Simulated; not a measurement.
Strength of the C–H bond: C3H6F → C3H5F + H

Species: C3H6F `[CH2]CCF`, doublet; C3H5F (allyl fluoride) `C=CCF`, singlet; H atom, doublet. 

Shapes, held fixed at every level: PBE0-D4/def2-TZVP. Flexible molecules stand in one conformer, not always the lowest. Programs: an electronic-structure code. Electronic energies: no zero-point or thermal term.

| level | kind | ΔE (kJ/mol) | less CCSD(T)/CBS estimate | core time (sum over the molecules) |
| --- | --- | --- | --- | --- |
| HF/def2-TZVPP | Hartree–Fock | +163.0 | -1.2 | – |
| r2SCAN-D4/def2-TZVPP | meta-GGA | +185.5 | +21.3 | 27 s |
| B3LYP-D4/def2-TZVPP | global hybrid | +169.9 | +5.7 | 17 s |
| PBE0-D4/def2-TZVPP | global hybrid | +175.4 | +11.2 | 15 s |
| wB97M-V/def2-TZVPP | range-separated hybrid | +166.2 | +2.0 | 49 s |
| wB97X-V/def2-TZVPP | range-separated hybrid | +172.5 | +8.3 | 36 s |
| B2PLYP/def2-TZVPP | double hybrid | +163.7 | -0.5 | 23 s |
| CCSD(T)/CBS estimate | coupled cluster or CI | +164.2 | 0.0 | 17 min |

The highest level, CCSD(T)/CBS estimate, gives ΔE = +164.2 kJ/mol; the levels span +163.0 to +185.5. A fragment pairs its electrons up again, so this isn't a typical strength of such a bond. The column of differences is taken from that level and isn't an error. No measured value is set beside it here. Open shells run unrestricted. The CBS estimate extrapolates MP2 from def2-TZVPP and def2-QZVPP and adds CCSD(T) − MP2 in the triple-zeta set, cores frozen. Core time is wall time times threads, on shared x86 and Arm servers, and rough.

Cost: 23 of the runs behind this (inputs of 5 to 10 atoms) took 1.8 s to 3.7 min of wall time each (median 4.5 s), on 1 to 4 threads of AMD EPYC 9R45 (Zen 5) or Arm Neoverse V2 (where recorded). Among them: PBE0-D4/def2-TZVPP single point (3 runs, 5 to 10 atoms), 1.8 to 2.8 s each on 2 to 4 threads; PBE0-D4/def2-TZVP vibrational analysis (10 atoms), 91 s on 4 threads. The times give a sense of scale, and aren't a controlled comparison. Some hosts were shared, and the program was a development build.
